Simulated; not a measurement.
# GaPt₂: from a trial structure to a relaxed crystal

Computed with an electronic-structure code, DFT PBE, scalar-relativistic, plane waves, PAW. Cutoff 420 eV, Γ-centred k mesh, Gaussian smearing, no spin polarisation in the final step.

GaPt₂ was placed on the CaCl2 structure type (Pnnm, No. 58), with Ga in place of Ca, Pt in place of Cl, at a guessed volume.

```yaml
crystal:
  lattice:
    - [5.26256, 0.00000, 0.00000]
    - [0.00000, 5.42279, 0.00000]
    - [0.00000, 0.00000, 3.54211]
  atoms:
    - { symbol: Ga, position: [0.50000, 0.50000, 0.50000] }
    - { symbol: Ga, position: [0.00000, 0.00000, 0.00000] }
    - { symbol: Pt, position: [0.22500, 0.82500, 0.50000] }
    - { symbol: Pt, position: [0.72500, 0.67500, 0.00000] }
    - { symbol: Pt, position: [0.77500, 0.17500, 0.50000] }
    - { symbol: Pt, position: [0.27500, 0.32500, 0.00000] }
```

Cell and atoms relax at zero pressure; the relaxation can't lower the symmetry of the start. After a coarse first stage the cell is made exact in the group found at 0.06 Å.

Formation energies are uncorrected and refer to the elements' standard structures at the same level.

(1) What does it relax into?

(2) What are its volume, energy, density and gap?

Answers

(1) It ends in Fm-3m (No. 225). The result has the fluorite structure. Conventional cell: a = 5.874 Å. Ga is coordinated by 8 Pt at 2.54 Å; around Pt lie 4 Ga at 2.54 Å and 6 Pt at 2.94 Å.

```cif
data_structure
_symmetry_space_group_name_H-M 'Fm-3m'
_symmetry_Int_Tables_number 225
_cell_length_a 5.8738
_cell_length_b 5.8738
_cell_length_c 5.8738
_cell_angle_alpha 90.000
_cell_angle_beta 90.000
_cell_angle_gamma 90.000
_cell_volume 202.66
loop_
_atom_site_label
_atom_site_type_symbol
_atom_site_symmetry_multiplicity
_atom_site_Wyckoff_symbol
_atom_site_fract_x
_atom_site_fract_y
_atom_site_fract_z
_atom_site_occupancy
Ga1 Ga 4 a 0.00000 0.00000 0.00000 1
Pt1 Pt 8 c 0.25000 0.25000 0.75000 1
```

(2) The volume per atom is 16.89 Å³. The density is 15.07 g/cm³. The energy over the elements is -0.48 eV/atom and the gap on the 14×14×14 mesh is 0 eV (a metal).

The final run used a 14×14×14 mesh on its 3-atom cell and 0.10 eV smearing. For metals, differences of a few meV/atom aren't resolved. Spin–orbit coupling is left out. A structure relaxed within its symmetry needn't be a true minimum. The steps took roughly 2.1 core-minutes in all.